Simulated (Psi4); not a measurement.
# CCSD/cc-pVDZ run of C3H8O (1-propanol)

What is the energy change on altering one bond length of C3H8O (1-propanol) at CCSD/cc-pVDZ? Input form: an ASE script.

The calculation is run with Psi4 1.11.

1 further run of the same task is left out (set aside as unsound or not needed).

### 1 The molecule

C3H8O: 12 atoms, total charge 0, spin state singlet. As SMILES, `CCCO`. Geometry: relaxed at PBE0-D4/def2-TZVP. This is one conformer, not always the lowest.

Bond lengths: C1–C2 1.519 Å, C2–C3 1.516 Å, C3–O4 1.412 Å, C1–H5 1.094 Å, C1–H6 1.092 Å, C1–H7 1.093 Å, C2–H8 1.097 Å, C2–H9 1.094 Å, C3–H10 1.101 Å, C3–H11 1.094 Å, O4–H12 0.961 Å. Some angles: C1–C2–C3 112.3°, C2–C3–O4 113.3°, C1–C2–H8 109.7°, C1–C2–H9 110.5°, C3–C2–H8 109.0°, C3–C2–H9 108.6°, C2–C1–H5 111.3°, C2–C1–H6 111.4°, C2–C1–H7 111.1°, C2–C3–H10 109.8°.

### 2 A single-point energy at CCSD/cc-pVDZ

c3h8o.xyz

```xyz
12
C3H8O
C     -0.969100     1.139200    -0.250500
C     -0.161900     0.113800     0.526800
C      0.802100    -0.651000    -0.358500
O      1.602700    -1.571400     0.351900
H     -1.556100     0.666100    -1.042600
H     -1.662800     1.676100     0.399200
H     -0.316500     1.879500    -0.721400
H     -0.839700    -0.597900     1.015100
H      0.408200     0.599300     1.325000
H      0.247500    -1.152600    -1.166000
H      1.500700     0.042600    -0.835000
H      1.022000    -2.198800     0.790000
```

run_ase.py

```python
import numpy as np
from ase.calculators.psi4 import Psi4
from ase.io import read

a = read('c3h8o.xyz')
calc = Psi4(atoms=a, method='ccsd', basis='cc-pVDZ', memory='1600MB', num_threads=1, charge=0, multiplicity=1, label='c3h8o', reference='rhf')
calc.psi4.set_options({'puream': True, 'e_convergence': 1e-09, 'd_convergence': 1e-08, 'scf_type': 'pk', 'num_frozen_docc': 4})
a.calc = calc

print(f'energy: {a.get_potential_energy():.6f} eV')
```

On the command line:

```
$ python run_ase.py
```

c3h8o.dat:

```text
[...]
  Running in c1 symmetry.
[...]
  Nuclear repulsion =  130.787040559122971
[...]
  Multiplicity = 1
[...]
  Nalpha       = 17
  Nbeta        = 17
[...]
    Number of basis functions: 96
[...]
   @RHF iter   1:  -193.00120354508780   -5.61866e-01   4.85927e-03 ADIIS/DIIS
[...]
   @RHF iter  11:  -193.12984086473224   -5.79803e-12   5.95295e-09 DIIS
[...]
    Orbital Energies [Eh]
    ---------------------
    Doubly Occupied:
       1A    -20.548377     2A    -11.272364     3A    -11.225551
       4A    -11.224887     5A     -1.354878     6A     -1.056090
       7A     -0.915373     8A     -0.815332     9A     -0.686737
      10A     -0.632160    11A     -0.595531    12A     -0.584067
      13A     -0.543472    14A     -0.500344    15A     -0.495823
      16A     -0.466382    17A     -0.430016
[...]
  @RHF Final Energy:  -193.12984086473224
   => Energetics <=
    Nuclear Repulsion Energy =            130.7870405591229712
    One-Electron Energy =                -521.1389931275556364
    Two-Electron Energy =                 197.2221117037004490
    Total Energy =                       -193.1298408647322447
[...]
 Multipole Moments:
 ------------------------------------------------------------------------------------
     Multipole            Electronic (a.u.)      Nuclear  (a.u.)        Total (a.u.)
 ------------------------------------------------------------------------------------
 L = 1.  Multiply by 2.5417464519 to convert [e a0] to [Debye]
 Dipole X            :          2.9774840           -3.6735455           -0.6960615
 Dipole Y            :         -2.9340433            2.9724535            0.0384103
 Dipole Z            :          0.7841709           -0.7696612            0.0145097
 Magnitude           :                                                    0.6972715
[...]
      * MP2 total energy                      = -193.753676388211318
[...]
      * CCSD total energy                     = -193.804204239877095
```

On the terminal:

```text
energy: -5273.681015 eV
```

It took 24 s on 1 thread of Intel Xeon 6975P-C (Granite Rapids), shared host; peak memory 0.78 GiB.

### 3 The distorted shape at the same level

c3h8o.xyz

```xyz
12
C3H8O
C     -0.504541     1.641119    -0.600980
C      0.302659     0.615719     0.176320
C      1.266659    -0.149081    -0.708980
O      2.067259    -1.069481     0.001420
H     -1.091541     1.168019    -1.393080
H     -1.198241     2.178019     0.048720
H      0.148059     2.381419    -1.071880
H     -0.375141    -0.095981     0.664620
H      0.872759     1.101219     0.974520
H      0.712059    -0.650681    -1.516480
H      1.965259     0.544519    -1.185480
H      1.022000    -2.198800     0.790000
```

run.py

```python
import numpy as np
from ase.calculators.psi4 import Psi4
from ase.io import read

mol = read('c3h8o.xyz')
calc = Psi4(atoms=mol, method='ccsd', basis='cc-pVDZ', memory='1600MB', num_threads=1, charge=0, multiplicity=1, label='c3h8o')
calc.psi4.set_options({'puream': True, 'e_convergence': 1e-09, 'd_convergence': 1e-08, 'scf_type': 'pk', 'num_frozen_docc': 4})
mol.calc = calc

print(f'energy: {mol.get_potential_energy():.6f} eV')
```

On the command line:

```
$ python run.py
```

c3h8o.dat:

```text
[...]
  Running in c1 symmetry.
[...]
  Nuclear repulsion =  128.104952433454969
[...]
  Multiplicity = 1
[...]
  Nalpha       = 17
  Nbeta        = 17
[...]
    Number of basis functions: 96
[...]
   @RHF iter   1:  -192.74061976710973   -7.28456e-01   5.64385e-03 ADIIS/DIIS
[...]
   @RHF iter  15:  -192.95872147392549   -3.70335e-11   4.55158e-09 DIIS
[...]
    Orbital Energies [Eh]
    ---------------------
    Doubly Occupied:
       1A    -20.603244     2A    -11.277659     3A    -11.226360
       4A    -11.225591     5A     -1.309071     6A     -1.052972
       7A     -0.904298     8A     -0.805423     9A     -0.654581
      10A     -0.606821    11A     -0.596023    12A     -0.568843
      13A     -0.526780    14A     -0.501432    15A     -0.483904
      16A     -0.434601    17A     -0.411107
[...]
  @RHF Final Energy:  -192.95872147392549
   => Energetics <=
    Nuclear Repulsion Energy =            128.1049524334549687
    One-Electron Energy =                -515.7499306203725382
    Two-Electron Energy =                 194.6862567129920762
    Total Energy =                       -192.9587214739254932
[...]
 Multipole Moments:
 ------------------------------------------------------------------------------------
     Multipole            Electronic (a.u.)      Nuclear  (a.u.)        Total (a.u.)
 ------------------------------------------------------------------------------------
 L = 1.  Multiply by 2.5417464519 to convert [e a0] to [Debye]
 Dipole X            :          3.3271140           -4.0505516           -0.7234377
 Dipole Y            :         -2.4184068            2.5651285            0.1467216
 Dipole Z            :          0.4230313           -0.4852342           -0.0622029
 Magnitude           :                                                    0.7407823
[...]
      * MP2 total energy                      = -193.616989180654230
[...]
      * CCSD total energy                     = -193.673856602233684
```

The script printed:

```text
energy: -5270.134075 eV
```

Run time: 30 s. Hardware: 1 thread of Intel Xeon 6975P-C (Granite Rapids), shared host; peak memory 0.78 GiB.

### 4 What came out

At CCSD/cc-pVDZ, 4 core orbitals frozen:

| quantity | value |
| --- | --- |
| first shape: total energy | -193.80420 Eh |
| first shape: HOMO energy (Hartree–Fock orbitals) | -11.70 eV |
| first shape: LUMO energy (Hartree–Fock orbitals) | 4.91 eV |
| first shape: HOMO–LUMO gap (Hartree–Fock orbitals) | 16.61 eV |
| first shape: correlation energy (4 core orbitals frozen) | -674.4 mEh |
| first shape: T1 diagnostic | 0.008 |
| distorted shape: total energy | -193.67386 Eh |
| distorted shape: HOMO energy (Hartree–Fock orbitals) | -11.19 eV |
| distorted shape: LUMO energy (Hartree–Fock orbitals) | 0.82 eV |
| distorted shape: HOMO–LUMO gap (Hartree–Fock orbitals) | 12.01 eV |
| distorted shape: correlation energy (4 core orbitals frozen) | -715.1 mEh |
| distorted shape: T1 diagnostic | 0.014 |
| energy change with the O4–H12 bond stretched from 0.961 to 1.729 Å | 3.547 eV |

What this shows: With the O4–H12 bond stretched from 0.961 to 1.729 Å the energy rises by 3.55 eV (82 kcal/mol). The first shape isn't relaxed at this level, so the change isn't measured from a minimum. A restricted reference can't describe the breaking bond well at this length.
